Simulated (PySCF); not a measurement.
Isomers of C5H6O and their computed core-level spectra.

Method: PySCF 2.14.0, delta-SCF UKS SCAN, pcX-2 on the ionised atom, pcseg-1 elsewhere, spin-free X2C. Geometries: GFN2-xTB; isolated species, one conformer each.

Line lists (1s up to Mg, 2p3/2 beyond; areas count atoms within a level, one atom standing for each set equivalent by bonding):
1. C 1s: 290.20 (area 1), 290.42 (area 1), 290.91 (area 1), 291.22 (area 1), 291.44 (area 1) eV; O 1s: 539.86 eV
2. C 1s: 290.18 (area 2), 291.02 (area 1), 291.89 (area 2) eV; O 1s: 539.28 eV
3. C 1s: 290.49 (area 1), 290.54 (area 1), 291.19 (area 1), 291.27 (area 1), 292.84 (area 1) eV; O 1s: 537.08 eV

Structures:
A. `CC1=COC=C1`
B. `C=C/C=C/C=O`
C. `C1=COC=CC1`

Question: Which list belongs to which compound?

Answer: 
- 1 = A: another candidate has the same counts of sites, so positions decide. C 1s: 290.20 aromatic CH carbon, 290.42 substituted aromatic carbon, 290.91 benzylic-type carbon, 291.22 aromatic CH next to a ring oxygen, 291.44 aromatic CH next to a ring oxygen; O 1s: 539.86 furan-type oxygen.
- 2 = C: no other candidate has these counts of sites. C 1s: 290.18 alkene CH carbon (×2), 291.02 allylic carbon, 291.89 vinylic carbon bearing oxygen (×2); O 1s: 539.28 cyclic ether oxygen.
- 3 = B: another candidate has the same counts of sites, so positions decide. C 1s: 290.49 terminal =CH2 carbon, 290.54 alkene CH carbon, 291.19 alkene CH carbon, 291.27 alkene CH carbon, 292.84 aldehyde carbon; O 1s: 537.08 aldehyde oxygen.

2 of these hole states are spin-contaminated (⟨S²⟩ up to 0.93, against 0.75; counted from 0.85) and less certain.

Timing: 3 timed runs behind this (inputs of 12 atoms) needed 30 to 59 s of wall time each, on one thread (processor not recorded).
